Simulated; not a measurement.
Input for the program: R-wB97X-V/def2-TZVPPD on H2S (SMILES S) with ghost functions, monomers drawn apart or pushed together. Files ending in .json are basis or fitting sets from the Basis Set Exchange.

Input:
```yaml
crystal:
  periodic: [false, false, false]
  atoms:
    - {symbol: S, position_ang: [0.50697014, -0.18187352, -0.86164302]}
    - {symbol: H, position_ang: [0.38928504, 0.06576997, 0.45635031]}
    - {symbol: H, position_ang: [0.82500026, 1.09216337, -1.13977519]}
basis:
  gaussian:
    orbitals: def2-TZVPPD.json
    ghost_atoms:
      - {symbol: C, position_ang: [-0.29274560, 0.74962593, 6.19741393]}
      - {symbol: C, position_ang: [-0.09306320, 0.66409521, 4.76017483]}
      - {symbol: N, position_ang: [0.06438359, 0.59581646, 3.62456884]}
      - {symbol: H, position_ang: [0.61578468, 1.10921069, 6.68087101]}
      - {symbol: H, position_ang: [-1.10778788, 1.43797415, 6.42171244]}
      - {symbol: H, position_ang: [-0.54062292, -0.23293051, 6.59938928]}
hamiltonian:
  xc: {name: wB97X-V}
scf: {lower_state_search: off}
```

Problem. Predict the final total energy.

Solution. -399.3436 hartree.

Problem. How many basis functions does it have, and what does it roughly cost on one machine?

Solution. 247 functions; around 6 core-seconds (rough).
